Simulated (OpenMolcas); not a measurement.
**CH2S (methanethial) at CCSD[T]/def2-TZVP**

What is the vertical electron affinity of CH2S (methanethial) at CCSD[T]/def2-TZVP? 

Program for the calculation: OpenMolcas 26.06.

### 1 Starting point

CH2S: 4 atoms, total charge 0, spin state singlet. SMILES: `C=S`. Geometry: relaxed at GFN2-xTB.

Bond lengths: C1–S2 1.605 Å, C1–H3 1.082 Å, C1–H4 1.082 Å. Angles: S2–C1–H3 121.6°, S2–C1–H4 121.6°, H3–C1–H4 116.8°.

### 2 A single-point energy at CCSD[T]/def2-TZVP

mol.inp reads:

```
&GATEWAY
XBAS
C.def2-TZVP
S.def2-TZVP
H.def2-TZVP
End of Basis
ZMAT
C1
S2 1 1.605326
H3 1 1.081967 2 121.58392
H4 1 1.082399 3 116.82434 2 -179.90086
End of ZMAT
&SEWARD
&SCF
PrOrbitals
1 2
&RASSCF
FileOrb
$Project.ScfOrb
Spin
1
Nactel
0 0 0
Inactive
12
Ras2
0
OutOrbitals
Canonical
OrbListing
Few
&MOTRA
JobIph
Frozen
6
&CCSDT
CCT
Triples
1
Iterations
50
Extrapolation
5 4
```

Launch:

```
$ export MOLCAS_MEM=1860
$ pymolcas mol.inp > mol.log
```

The program printed:

```text
--- Start Module: gateway ---
[...]
--- Stop Module: gateway /rc=_RC_ALL_IS_WELL_ ---
[...]
      Basis functions           80
[...]
       Convergence after  12 Iterations
[...]
::    Total SCF energy                               -436.5521353129
[...]
      Total spin, S                                     0.0000000000
[...]
      Number of active orbitals                  0
[...]
      Spin quantum number                      0.0
[...]
      Active orbitals                            0
[...]
      Number of CSFs                             1
[...]
      Number of root(s) required                 1
[...]
      Convergence after  4 iterations
[...]
      Natural orbitals and occupation numbers for root  1
      ************************************************************************************************************************
      *                                                    Final results                                                     *
      ************************************************************************************************************************
[...]
::    RASSCF root number  1 Total energy:   -436.55213531
[...]
      Total electronic charge=   24.000000
      Total            charge=   -0.000000
[...]
      Dipole Moment (debye):
      Origin of the operator (angstrom)=   -0.0000   -0.0000    1.0912
                   X=  9.4177E-05               Y= -1.2391E-03               Z= -2.1122E+00           Total=  2.1122E+00
      Quadrupole Moment (debye*angstrom):
[...]
--- Start Module: motra ---
[...]
      *** WARNING: Default frozen orbitals is overwritten by user input.
      *** Default values:   6
[...]
--- Stop Module: motra /rc=_RC_ALL_IS_WELL_ ---
--- Start Module: ccsdt ---
[...]
      Convergence after                    14  Iterations
      Total energy (diff) :    -436.90499538      -0.00000006
[...]
       CCSD     =      -436.9049953784854
[...]
--- Stop Module: ccsdt /rc=_RC_ALL_IS_WELL_ ---
[...]
```

Wall time 13 s (1 thread of Arm Neoverse V1, shared host); peak memory 0.45 GiB.

### 3 The doublet anion, same level

mol.input reads:

```
&GATEWAY
XBAS
C.def2-TZVP
S.def2-TZVP
H.def2-TZVP
End of Basis
ZMAT
C1
S2 1 1.605326
H3 1 1.081967 2 121.58392
H4 1 1.082399 3 116.82434 2 -179.90086
End of ZMAT
&SEWARD
&SCF
UHF
Charge=-1
Spin=2
PrOrbitals=1 2
&RASSCF
FileOrb=$Project.UnaOrb
Spin=2
Nactel=1 0 0
Inactive=12
Ras2=1
OutOrbitals=Canonical
OrbListing=Few
&MOTRA
JobIph
Frozen=6
&CCSDT
CCT
Triples=1
Iterations=50
Extrapolation=5 4
```

Launch:

```
$ export MOLCAS_MEM=1860
$ pymolcas mol.input > mol.log
```

The program printed:

```text
--- Start Module: gateway ---
[...]
--- Stop Module: gateway /rc=_RC_ALL_IS_WELL_ ---
[...]
      Basis functions           80
[...]
       Convergence after  17 Iterations
[...]
::    Total SCF energy                               -436.5415853683
[...]
      Total spin, S                                     0.5122275080
[...]
      Number of active orbitals                  1
[...]
      Spin quantum number                      0.5
[...]
      Active orbitals                            1
[...]
      Number of CSFs                             1
[...]
      Number of root(s) required                 1
[...]
      Convergence after 11 iterations
[...]
      printout of CI-coefficients larger than  0.05 for root  1
      energy=    -436.534491
      conf/sym  1     Coeff  Weight
             1  u   1.00000 1.00000
      Natural orbitals and occupation numbers for root  1
      sym 1:   1.000000
      ************************************************************************************************************************
      *                                                    Final results                                                     *
[...]
::    RASSCF root number  1 Total energy:   -436.53449097
[...]
      Total electronic charge=   25.000000
      Total            charge=   -1.000000
[...]
      Dipole Moment (debye):
      Origin of the operator (angstrom)=   -0.0000   -0.0000    1.0912
                   X=  5.1011E-04               Y= -1.6711E-03               Z= -1.0915E+00           Total=  1.0915E+00
      Center of Charge (angstrom)
[...]
--- Start Module: motra ---
[...]
      *** WARNING: Default frozen orbitals is overwritten by user input.
      *** Default values:   6
[...]
--- Stop Module: motra /rc=_RC_ALL_IS_WELL_ ---
--- Start Module: ccsdt ---
[...]
      Convergence after                    12  Iterations
      Total energy (diff) :    -436.90063903       0.00000005
[...]
       CCSD     =      -436.9006390310853
[...]
--- Stop Module: ccsdt /rc=_RC_ALL_IS_WELL_ ---
[...]
```

Wall time 16 s (1 thread of Arm Neoverse V1, shared host); peak memory 0.45 GiB.

### 4 Results

Level: CCSD[T]/def2-TZVP, 6 core orbitals frozen.

```
                                                 quantity          value
                               singlet CH2S: total energy  -436.92348 Eh
         singlet CH2S: dipole moment (mean-field density)         2.11 D
        singlet CH2S: HOMO energy (Hartree–Fock orbitals)       -9.54 eV
        singlet CH2S: LUMO energy (Hartree–Fock orbitals)        1.26 eV
      singlet CH2S: HOMO–LUMO gap (Hartree–Fock orbitals)       10.80 eV
singlet CH2S: correlation energy (6 core orbitals frozen)     -371.3 mEh
                              doublet anion: total energy  -436.91711 Eh
        vertical electron affinity (to the doublet anion)      -0.173 eV
```

In words: The anion lies 0.17 eV (16.7 kJ/mol) above the neutral: the electron isn't bound at this level, and such a value depends on the basis. Without diffuse functions anions come out too high. Mulliken charges (singlet CH2S) of the mean-field density run from -0.19 on C1 to +0.15 on H3.
